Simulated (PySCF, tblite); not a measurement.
# C₆H₁₀: protonation, NMR shifts, electronic excitations, part 2 of 3

tblite 0.8.0 and PySCF 2.14.0. Atoms count from 0. Earlier steps stand in the parts before.

## 10. Harmonic vibrations (C6H11+, C[C+]=CCCC): PBE0-D3(BJ)/def2-SVP

Job settings and geometry (Å):

```
{"job": {"xc": "PBE0", "basis": "def2-SVP", "d3": "d3bj", "grid": 2, "kind": "hessian"}, "charge": 1, "multiplicity": 1}
C      2.828404    -0.368572     0.912965
C      1.743706     0.016974     0.102425
C      0.773683     0.361054    -0.650018
C     -0.442218     1.170258    -0.188345
C     -1.731292     0.375798    -0.371079
C     -1.831986    -0.862597     0.501083
H      3.482107    -0.918371     0.190447
H      2.556926    -1.091694     1.699465
H      3.426910     0.482759     1.277903
H     -0.430661     2.079866    -0.810919
H     -0.306692     1.479094     0.858416
H     -2.549783     1.075175    -0.130552
H     -1.855357     0.116454    -1.435776
H     -2.803078    -1.357601     0.360553
H     -1.743423    -0.611028     1.569869
H     -1.054323    -1.604852     0.257574
H      0.807881     0.038813    -1.706570
```

What it wrote:

```text
coarse grid: 13336 points
cycle   1  E = -234.3739890240  dE =  7.085e-01  |g| = 3.944e-01  |ddm| = 4.062e+00
cycle   2  E = -234.2848046314  dE =  8.918e-02  |g| = 7.048e-01  |ddm| = 1.246e+00
cycle   3  E = -234.4189263073  dE = -1.341e-01  |g| = 1.029e-01  |ddm| = 7.003e-01
cycle   4  E = -234.4212833888  dE = -2.357e-03  |g| = 4.652e-02  |ddm| = 1.432e-01
cycle   5  E = -234.4218400122  dE = -5.566e-04  |g| = 7.261e-03  |ddm| = 4.853e-02
cycle   6  E = -234.4218539591  dE = -1.395e-05  |g| = 2.615e-03  |ddm| = 9.415e-03
cycle   7  E = -234.4218557390  dE = -1.780e-06  |g| = 3.977e-04  |ddm| = 2.985e-03
final grid: 126344 points
cycle   8  E = -234.4581476930  dE = -2.581e-05  |g| = 6.729e-03  |ddm| = 2.689e-02
cycle   9  E = -234.4581449828  dE =  2.710e-06  |g| = 7.537e-03  |ddm| = 1.345e-02
cycle  10  E = -234.4581596683  dE = -1.469e-05  |g| = 1.128e-03  |ddm| = 7.514e-03
cycle  11  E = -234.4581600075  dE = -3.392e-07  |g| = 2.609e-04  |ddm| = 1.197e-03
cycle  12  E = -234.4581600242  dE = -1.668e-08  |g| = 7.047e-05  |ddm| = 3.144e-04
cycle  13  E = -234.4581600254  dE = -1.260e-09  |g| = 1.564e-05  |ddm| = 8.708e-05
cycle  14  E = -234.4581600255  dE = -6.935e-11  |g| = 3.476e-06  |ddm| = 2.440e-05
converged SCF energy = -234.4581600255

mode    cm-1
  1      47.4
  2      80.9
  3     107.4
  4     145.4
  5     229.6
  6     299.5
  7     344.4
  8     406.6
  9     431.0
 10     717.5
 11     764.1
 12     820.0
 13     841.6
 14     902.6
 15     918.2
 16     975.3
 17    1008.2
 18    1053.2
 19    1078.6
 20    1106.5
 21    1171.0
 22    1235.9
 23    1270.6
 24    1292.7
 25    1319.6
 26    1322.7
 27    1365.1
 28    1407.6
 29    1423.3
 30    1442.3
 31    1450.4
 32    1470.7
 33    1473.6
 34    1970.6
 35    2962.1
 36    3055.5
 37    3068.0
 38    3086.1
 39    3086.9
 40    3110.5
 41    3119.8
 42    3146.8
 43    3160.2
 44    3167.6
 45    3172.1
ZPE 394.945  H(298)-E 419.545  G(298)-E 310.566 kJ/mol  S 365.52 J/(mol K)
```

Run time: 7.5 min. Hardware: 1 thread of Arm Neoverse V1, shared host; peak memory 2 GiB.

Zero-point energy 394.94 kJ/mol (xTB gave 385.28).

## 11. Single point (C₆H₁₁+, C[C+]=CCCC): wB97X-D3(BJ)/def2-TZVP

Geometry: PBE0-D3(BJ)/def2-SVP.

The job, as its differences from that of step 10:

```diff
@@ -1,2 +1,2 @@
-{"job": {"xc": "PBE0", "basis": "def2-SVP", "d3": "d3bj", "grid": 2, "kind": "hessian"}, "charge": 1, "multiplicity": 1}
+{"job": {"kind": "sp", "xc": "wB97X", "basis": "def2-TZVP", "d3": "d3bj", "grid": 2}, "charge": 1, "multiplicity": 1}
 C      2.828404    -0.368572     0.912965
```

What it wrote:

```text
coarse grid: 13336 points
cycle   1  E = -235.0910518577  dE =  1.066e+00  |g| = 3.861e-01  |ddm| = 2.828e+00
cycle   2  E = -235.1204672659  dE = -2.942e-02  |g| = 3.086e-01  |ddm| = 9.852e-01
cycle   3  E = -235.1421558356  dE = -2.169e-02  |g| = 6.956e-02  |ddm| = 2.908e-01
cycle   4  E = -235.1433794035  dE = -1.224e-03  |g| = 3.141e-02  |ddm| = 1.058e-01
cycle   5  E = -235.1436483968  dE = -2.690e-04  |g| = 4.738e-03  |ddm| = 5.288e-02
cycle   6  E = -235.1436678685  dE = -1.947e-05  |g| = 2.402e-03  |ddm| = 1.276e-02
cycle   7  E = -235.1436720206  dE = -4.152e-06  |g| = 8.065e-04  |ddm| = 4.790e-03
final grid: 126344 points
cycle   8  E = -235.1242191279  dE = -5.138e-05  |g| = 2.569e-03  |ddm| = 6.770e-02
cycle   9  E = -235.1242204479  dE = -1.320e-06  |g| = 1.442e-03  |ddm| = 5.314e-03
cycle  10  E = -235.1242209294  dE = -4.815e-07  |g| = 3.167e-04  |ddm| = 1.307e-03
cycle  11  E = -235.1242209767  dE = -4.731e-08  |g| = 1.247e-04  |ddm| = 6.553e-04
cycle  12  E = -235.1242209841  dE = -7.405e-09  |g| = 5.885e-05  |ddm| = 1.832e-04
converged SCF energy = -235.1242209841
```

Wall time 15 s (1 thread of Arm Neoverse V1, shared host); peak memory 1.1 GiB.

## 12. Single point (C₆H₁₀): wB97X-D3(BJ)/def2-TZVP in dichloromethane

Geometry: PBE0-D3(BJ)/def2-SVP.

Job settings and geometry (Å):

```
{"job": {"kind": "sp", "xc": "wB97X", "basis": "def2-TZVP", "d3": "d3bj", "grid": 2, "solvent": "dichloromethane"}, "charge": 0, "multiplicity": 1}
C      3.032441    -0.745791     0.485440
C      1.784767    -0.035923     0.249314
C      0.748368     0.562541     0.052628
C     -0.512007     1.257280    -0.191043
C     -1.699317     0.317014    -0.428412
C     -2.015453    -0.571939     0.762291
H      3.591852    -0.895659    -0.451403
H      2.850183    -1.738199     0.926824
H      3.683675    -0.188699     1.177266
H     -0.391518     1.924819    -1.061337
H     -0.732626     1.917266     0.667089
H     -2.577973     0.932275    -0.684167
H     -1.487271    -0.304018    -1.314463
H     -2.864739    -1.238625     0.550249
H     -2.274139     0.027208     1.650243
H     -1.149848    -1.198855     1.026245
```

What it wrote:

```text
final grid: 120968 points
cycle   1  E = -234.8202434640  dE = -3.563e-04  |g| = 1.002e-02  |ddm| = 1.402e-01
cycle   2  E = -234.8202794648  dE = -3.600e-05  |g| = 5.352e-03  |ddm| = 3.317e-02
cycle   3  E = -234.8202875728  dE = -8.108e-06  |g| = 1.320e-03  |ddm| = 9.158e-03
cycle   4  E = -234.8202885595  dE = -9.867e-07  |g| = 9.409e-04  |ddm| = 7.127e-03
cycle   5  E = -234.8202887896  dE = -2.301e-07  |g| = 1.649e-04  |ddm| = 1.742e-03
cycle   6  E = -234.8202887981  dE = -8.520e-09  |g| = 4.582e-05  |ddm| = 6.090e-04
converged SCF energy = -234.8202887981
```

Wall time 12 s (1 thread of Arm Neoverse V1, shared host); peak memory 1.4 GiB.

## 13. Single point (C₆H₁₁+, C[C+]=CCCC): wB97X-D3(BJ)/def2-TZVP in dichloromethane

Geometry: PBE0-D3(BJ)/def2-SVP.

Job settings and geometry (Å):

```
{"job": {"kind": "sp", "xc": "wB97X", "basis": "def2-TZVP", "d3": "d3bj", "grid": 2, "solvent": "dichloromethane"}, "charge": 1, "multiplicity": 1}
C      2.828404    -0.368572     0.912965
C      1.743706     0.016974     0.102425
C      0.773683     0.361054    -0.650018
C     -0.442218     1.170258    -0.188345
C     -1.731292     0.375798    -0.371079
C     -1.831986    -0.862597     0.501083
H      3.482107    -0.918371     0.190447
H      2.556926    -1.091694     1.699465
H      3.426910     0.482759     1.277903
H     -0.430661     2.079866    -0.810919
H     -0.306692     1.479094     0.858416
H     -2.549783     1.075175    -0.130552
H     -1.855357     0.116454    -1.435776
H     -2.803078    -1.357601     0.360553
H     -1.743423    -0.611028     1.569869
H     -1.054323    -1.604852     0.257574
H      0.807881     0.038813    -1.706570
```

What it wrote:

```text
final grid: 126344 points
cycle   1  E = -235.2051617145  dE = -1.150e-03  |g| = 1.645e-02  |ddm| = 4.368e-01
cycle   2  E = -235.2052728070  dE = -1.111e-04  |g| = 9.025e-03  |ddm| = 9.436e-02
cycle   3  E = -235.2052981620  dE = -2.535e-05  |g| = 4.252e-03  |ddm| = 1.856e-02
cycle   4  E = -235.2053051422  dE = -6.980e-06  |g| = 1.180e-03  |ddm| = 1.503e-02
cycle   5  E = -235.2053058697  dE = -7.275e-07  |g| = 2.992e-04  |ddm| = 3.437e-03
cycle   6  E = -235.2053059189  dE = -4.922e-08  |g| = 8.931e-05  |ddm| = 8.552e-04
cycle   7  E = -235.2053059267  dE = -7.798e-09  |g| = 3.355e-05  |ddm| = 5.244e-04
converged SCF energy = -235.2053059267
```

Wall time 15 s (1 thread of Arm Neoverse V1, shared host); peak memory 1.4 GiB.

## 14. Protonation: wB97X-D3(BJ)/def2-TZVP

This step combines the energies above: geometries from PBE0-D3(BJ)/def2-SVP, zero-point and thermal terms from PBE0-D3(BJ)/def2-SVP.

Job settings and geometry (Å):

```
{"job": {"kind": "pa", "geom": {"xc": "PBE0", "basis": "def2-SVP", "d3": "d3bj", "grid": 1}, "hess": 1, "level": {"xc": "wB97X", "basis": "def2-TZVP", "d3": "d3bj", "solvents": ["dichloromethane"]}}, "charge": 0, "multiplicity": 1}
C      3.032441    -0.745791     0.485440
C      1.784767    -0.035923     0.249314
C      0.748368     0.562541     0.052628
C     -0.512007     1.257280    -0.191043
C     -1.699317     0.317014    -0.428412
C     -2.015453    -0.571939     0.762291
H      3.591852    -0.895659    -0.451403
H      2.850183    -1.738199     0.926824
H      3.683675    -0.188699     1.177266
H     -0.391518     1.924819    -1.061337
H     -0.732626     1.917266     0.667089
H     -2.577973     0.932275    -0.684167
H     -1.487271    -0.304018    -1.314463
H     -2.864739    -1.238625     0.550249
H     -2.274139     0.027208     1.650243
H     -1.149848    -1.198855     1.026245
```

Output (the driver's rows laid out field by field):

```text
protonation site by site, wB97X-D3(BJ)/def2-TZVP // PBE0-D3(BJ)/def2-SVP

row 1
  formula                 C6H11
  charge                  1
  multiplicity            1
  smiles                  C[C+]=CCCC
  kept                    yes
  pieces                  1
  point_group             C1
  atom                    2
  element                 C
  electronic              808.61
  enthalpy                791.4
  free_energy             761.0
  solution                dichloromethane 963.26
  share_gas               0.07895
  share_solution          dichloromethane 0.2752

row 2
  formula                 C6H11
  charge                  1
  multiplicity            1
  smiles                  C/C=[C+]/CCC
  kept                    yes
  pieces                  1
  point_group             C1
  atom                    1
  element                 C
  faults                  imaginary_mode
  electronic              813.54
  enthalpy                796.75
  free_energy             767.09
  solution                dichloromethane 965.66
  share_gas               0.921
  share_solution          dichloromethane 0.7248
```

Run time: 33 min. Hardware: 1 thread of Arm Neoverse V1, shared host; peak memory 1.4 GiB.

Some single points behind these values are not shown above.

Energy given off on adding a proton (kJ/mol, gas phase, 298 K for the thermal columns):

| site | product | electronic | enthalpy | free energy |
| --- | --- | --- | --- | --- |
| C2 | C[C+]=CCCC | 808.6 | 791.4 | 761.0 |
| C1 | C/C=[C+]/CCC | 813.5 | 796.8 | 767.1 |

Free energies in a continuum (kJ/mol, same sign; the bare proton is left unsolvated, so these are no solution acidities or basicities): dichloromethane: C2 963.3, C1 965.7.

The driver flags rows whose values are rough: an imaginary mode (C1).

## 15. NMR shifts: GIAO PBE0/pcSseg-1

The job, as its differences from that of step 14:

```diff
@@ -1,2 +1,2 @@
-{"job": {"kind": "pa", "geom": {"xc": "PBE0", "basis": "def2-SVP", "d3": "d3bj", "grid": 1}, "hess": 1, "level": {"xc": "wB97X", "basis": "def2-TZVP", "d3": "d3bj", "solvents": ["dichloromethane"]}}, "charge": 0, "multiplicity": 1}
+{"job": {"kind": "nmr", "xc": "PBE0", "basis": "pcSseg-1", "pop": false}, "charge": 0, "multiplicity": 1}
 C      3.032441    -0.745791     0.485440
```

With the program's defaults for keys left out, this is: GIAO PBE0/pcSseg-1 NMR shielding, non-relativistic, gas phase.

What it wrote:

```text
coarse grid: 12720 points
cycle   1  E = -234.1958492075  dE =  4.744e-01  |g| = 3.999e-01  |ddm| = 3.833e+00
cycle   2  E = -234.1988047112  dE = -2.956e-03  |g| = 3.934e-01  |ddm| = 9.998e-01
cycle   3  E = -234.2403478362  dE = -4.154e-02  |g| = 5.244e-02  |ddm| = 4.800e-01
cycle   4  E = -234.2405388618  dE = -1.910e-04  |g| = 4.362e-02  |ddm| = 6.998e-02
cycle   5  E = -234.2409874356  dE = -4.486e-04  |g| = 9.896e-03  |ddm| = 3.575e-02
cycle   6  E = -234.2410099054  dE = -2.247e-05  |g| = 2.399e-03  |ddm| = 9.429e-03
cycle   7  E = -234.2410113775  dE = -1.472e-06  |g| = 2.536e-04  |ddm| = 2.842e-03
final grid: 120968 points
cycle   8  E = -234.2786916715  dE = -2.852e-05  |g| = 7.347e-03  |ddm| = 4.004e-02
cycle   9  E = -234.2786890375  dE =  2.634e-06  |g| = 8.110e-03  |ddm| = 1.488e-02
cycle  10  E = -234.2787058816  dE = -1.684e-05  |g| = 6.425e-04  |ddm| = 7.572e-03
cycle  11  E = -234.2787059622  dE = -8.061e-08  |g| = 3.248e-04  |ddm| = 7.963e-04
cycle  12  E = -234.2787059854  dE = -2.317e-08  |g| = 1.112e-04  |ddm| = 2.869e-04
cycle  13  E = -234.2787059884  dE = -3.038e-09  |g| = 1.533e-05  |ddm| = 1.049e-04
cycle  14  E = -234.2787059885  dE = -5.616e-11  |g| = 2.774e-06  |ddm| = 2.120e-05
converged SCF energy = -234.2787059885

GIAO shielding tensors (ppm)
atom      isotropic    diamagn.    paramagn.     s11        s22        s33       span
  0 C      179.725     252.294     -72.569    171.874    172.029    195.273     23.399
  1 C      102.423     266.175    -163.753     16.463     22.905    267.900    251.437
  2 C       99.845     263.895    -164.050      8.887     16.488    274.161    265.274
  3 C      161.901     250.848     -88.947    150.310    161.661    173.732     23.423
  4 C      159.385     247.557     -88.172    153.640    155.473    169.043     15.403
  5 C      169.914     247.651     -77.737    157.267    168.182    184.293     27.026
  6 H       29.450      28.067       1.384     24.372     27.546     36.432     12.060
  7 H       29.427      30.078      -0.651     24.225     28.054     36.002     11.778
  8 H       29.423      26.910       2.514     24.360     27.505     36.404     12.045
  9 H       28.939      29.788      -0.849     23.269     28.158     35.389     12.119
 10 H       29.352      30.337      -0.984     24.619     28.377     35.062     10.443
 11 H       30.025      29.757       0.268     24.982     28.510     36.583     11.601
 12 H       29.963      31.500      -1.537     25.815     28.614     35.459      9.645
 13 H       30.252      28.450       1.802     25.885     27.442     37.430     11.545
 14 H       30.646      29.717       0.929     26.996     28.111     36.831      9.836
 15 H       29.748      31.396      -1.648     24.914     29.872     34.459      9.545
```

It took 12 s on 1 thread of Arm Neoverse V1, shared host; peak memory 0.91 GiB.

The references, computed at this level on geometries of the same kind, shield at (ppm): ¹H TMS 31.27, ¹³C TMS 184.4. Their shielding less the atom's gives the shift. The references are single molecules in the gas phase. Atoms listed in one row are averaged.

| atoms | environment | σ (ppm) | δ (ppm) | δ scaled to CDCl3 |
| --- | --- | --- | --- | --- |
| C2 | alkyne carbon | 99.8 | 84.6 | 81.6 |
| C1 | alkyne carbon | 102.4 | 82.0 | 79.1 |
| C4 | sp3 CH2 | 159.4 | 25.0 | 23.8 |
| C3 | propargylic sp3 CH2 | 161.9 | 22.5 | 21.4 |
| C5 | methyl carbon | 169.9 | 14.5 | 13.6 |
| C0 | propargylic methyl carbon | 179.7 | 4.7 | 4.0 |
| H9, H10 | hydrogen on a propargylic sp3 CH2 | 29.15 | 2.12 | 2.23 |
| H6, H7, H8 | hydrogen on a propargylic methyl carbon | 29.43 | 1.83 | 1.95 |
| H11, H12 | hydrogen on an sp3 CH2 | 29.99 | 1.27 | 1.42 |
| H13, H14, H15 | hydrogen on a methyl carbon | 30.22 | 1.05 | 1.21 |

The scaled column applies a straight-line fit of computed shieldings to shifts measured in CDCl3 (root-mean-square error 0.21 ppm for H, 2.0 ppm for C).

## 16. Electronic excitations: TDDFT CAM-B3LYP/def2-SVPD

The job, as its differences from that of step 15:

```diff
@@ -1,2 +1,2 @@
-{"job": {"kind": "nmr", "xc": "PBE0", "basis": "pcSseg-1", "pop": false}, "charge": 0, "multiplicity": 1}
+{"job": {"kind": "uv", "xc": "CAM-B3LYP", "basis": "def2-SVPD", "nstates": 6, "ntriplets": 0}, "charge": 0, "multiplicity": 1}
 C      3.032441    -0.745791     0.485440
```

With the program's defaults for keys left out, this is: TDDFT CAM-B3LYP/def2-SVPD, vertical, gas phase, core orbitals frozen in the response.

What it wrote:

```text
coarse grid: 12720 points
cycle   1  E = -234.2169744900  dE =  5.773e-01  |g| = 3.063e-01  |ddm| = 9.791e+00
cycle   2  E = -234.2333970505  dE = -1.642e-02  |g| = 2.114e-01  |ddm| = 2.422e+00
cycle   3  E = -234.2452730378  dE = -1.188e-02  |g| = 3.710e-02  |ddm| = 5.719e-01
cycle   4  E = -234.2454975595  dE = -2.245e-04  |g| = 2.506e-02  |ddm| = 1.378e-01
cycle   5  E = -234.2456410671  dE = -1.435e-04  |g| = 6.583e-03  |ddm| = 5.712e-02
cycle   6  E = -234.2456512734  dE = -1.021e-05  |g| = 1.317e-03  |ddm| = 2.716e-02
cycle   7  E = -234.2456517312  dE = -4.578e-07  |g| = 1.842e-04  |ddm| = 4.626e-03
final grid: 120968 points
cycle   8  E = -234.2970904525  dE = -3.230e-05  |g| = 3.115e-03  |ddm| = 1.371e-01
cycle   9  E = -234.2970912580  dE = -8.056e-07  |g| = 2.648e-03  |ddm| = 1.478e-02
cycle  10  E = -234.2970930349  dE = -1.777e-06  |g| = 1.932e-04  |ddm| = 4.527e-03
cycle  11  E = -234.2970930391  dE = -4.132e-09  |g| = 1.632e-04  |ddm| = 6.788e-04
cycle  12  E = -234.2970930453  dE = -6.176e-09  |g| = 5.112e-05  |ddm| = 3.219e-04
cycle  13  E = -234.2970930459  dE = -6.456e-10  |g| = 6.911e-06  |ddm| = 9.668e-05
converged SCF energy = -234.2970930459

Static polarisability (au): isotropic 73.810, principal 59.209 64.791 97.431

Singlet excitations
state   eV       nm        f      main configurations
  1   6.4532    192.1   0.00001   H->L+6 0.17, H->L+1 0.13, H->L 0.13
  2   6.6996    185.1   0.00788   H-1->L 0.25, H->L+4 0.12, H-1->L+6 0.11
  3   6.7267    184.3   0.00227   H->L 0.24, H-1->L+4 0.24, H-1->L+3 0.15
  4   6.8190    181.8   0.00679   H->L 0.48, H->L+1 0.16, H->L+4 0.14
  5   6.8823    180.1   0.00722   H-1->L 0.57, H-1->L+4 0.16, H-1->L+1 0.13
  6   7.7085    160.8   0.00049   H->L+1 0.54, H->L+3 0.16, H->L+2 0.10
```

Wall time 23 s (1 thread of Arm Neoverse V1, shared host); peak memory 1 GiB.

The orbitals next to the gap, with their largest atomic shares:

| orbital | eV | atoms |
| --- | --- | --- |
| HOMO−3 | -11.24 | C5 26 %, C4 23 %, C3 11 % |
| HOMO−2 | -10.83 | C4 28 %, C5 20 %, H12 13 % |
| HOMO−1 | -8.49 | C1 37 %, C2 36 %, C0 8 % |
| HOMO | -8.44 | C1 37 %, C2 36 %, C3 8 % |
| LUMO | 1.30 | C0 18 %, C1 14 %, C5 9 % |
| LUMO+1 | 1.67 | C0 22 %, H8 10 %, C4 9 % |
| LUMO+2 | 2.18 | C5 23 %, H9 13 %, H13 12 % |

With each of the 6 states as a Gaussian band of 0.4 eV half-width at 1/e, the curve within the window shown has maxima at 183 nm (ε 940) L/(mol cm). Beyond the last state computed it falls off for lack of states. The curve at chosen wavelengths:

nm, ε (L/mol/cm) and a bar:
```
      155         11 
      157         16 
      160         23 #
      162         31 #
      164         45 #
      166         75 ##
      169        167 #####
      171        270 ########
      173        404 #############
      176        636 ####################
      178        779 #########################
      180        886 ############################
      182        939 ##############################
      185        908 #############################
      187        823 ##########################
      189        705 ######################
      191        574 ##################
      194        384 ############
      196        278 #########
      198        193 ######
      201        104 ###
      203         66 ##
      205         40 #
      207         24 #
      210         10 
      212          6
```

Ground-state properties from the same run:

| property | computed |
| --- | --- |
| dipole moment (D) | 0.11 |
| polarisability (Å³) | 10.94 |
| HOMO–LUMO gap (eV) | 9.74 |
| −ε(HOMO) (eV) | 8.44 |

[end of part 2 of 3]
